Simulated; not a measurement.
Program: an electronic-structure code.

Input:

```yaml
crystal:
  periodic: [false, false, false]
  atoms:
    - { symbol: C, position_ang: [-0.87475, 0.501347, -1.155631] }
    - { symbol: "N", position_ang: [-0.81986, -0.239025, -0.12142] }
    - { symbol: Si, position_ang: [0.614277, -0.444535, 0.897494] }
    - { symbol: H, position_ang: [-1.820712, 0.577193, -1.743351] }
    - { symbol: H, position_ang: [-0.023465, 1.115784, -1.553956] }
    - { symbol: H, position_ang: [0.252332, -0.000339, 2.285689] }
    - { symbol: H, position_ang: [1.815354, 0.340665, 0.412375] }
    - { symbol: H, position_ang: [0.948925, -1.90819, 0.9231] }
basis:
  gaussian: { orbitals: def2-SVP }
hamiltonian:
  xc: pbe
neb:
  order_check: false
  images: 9
  f_tol: 0.05
  max_iterations: 8
  max_displacement: 0.02
  optimiser: lbfgs
  final_atoms:
    - { symbol: H, position_ang: [1.12648522, -1.62046882, 1.38704647] }
    - { symbol: H, position_ang: [2.1183587, -0.0325791, -0.07348199] }
    - { symbol: H, position_ang: [-1.17574619, -0.46144127, 0.7698353] }
    - { symbol: H, position_ang: [-0.06900817, 1.01079847, -1.53873503] }
    - { symbol: H, position_ang: [-1.88979289, 0.65927844, -1.09607799] }
    - { symbol: Si, position_ang: [1.20471498, -0.1099096, 1.15196323] }
    - { symbol: "N", position_ang: [-0.40626541, -0.06027237, 0.21204223] }
    - { symbol: C, position_ang: [-0.81664523, 0.55749425, -0.86829221] }
  initial_path: idpp
```

Launched with:

```bash
$ dft run input.yaml --threads 1 --pin off --max-ram 2048MiB --backend cpu --events-out ev --progress --plain --runs-dir out
```

What happens when this is run?

The program refused the input.

```
Error: 6 input errors — fix all and re-run
  1. invalid value for `neb.final_atoms`: atom 0 is H but atom 0 of crystal.atoms is C — the final endpoint must list the same atoms in the same order
  2. invalid value for `neb.final_atoms`: atom 1 is H but atom 1 of crystal.atoms is N — the final endpoint must list the same atoms in the same order
  3. invalid value for `neb.final_atoms`: atom 2 is H but atom 2 of crystal.atoms is Si — the final endpoint must list the same atoms in the same order
  4. invalid value for `neb.final_atoms`: atom 5 is Si but atom 5 of crystal.atoms is H — the final endpoint must list the same atoms in the same order
  5. invalid value for `neb.final_atoms`: atom 6 is N but atom 6 of crystal.atoms is H — the final endpoint must list the same atoms in the same order
  6. invalid value for `neb.final_atoms`: atom 7 is C but atom 7 of crystal.atoms is H — the final endpoint must list the same atoms in the same order
```

Run time: the PBE/def2-SVP path search behind this (8 atoms in its input) lasted 0.01 s of wall time on one thread of Arm Neoverse V2. The host was shared, so the time is rough. The program was a development build.
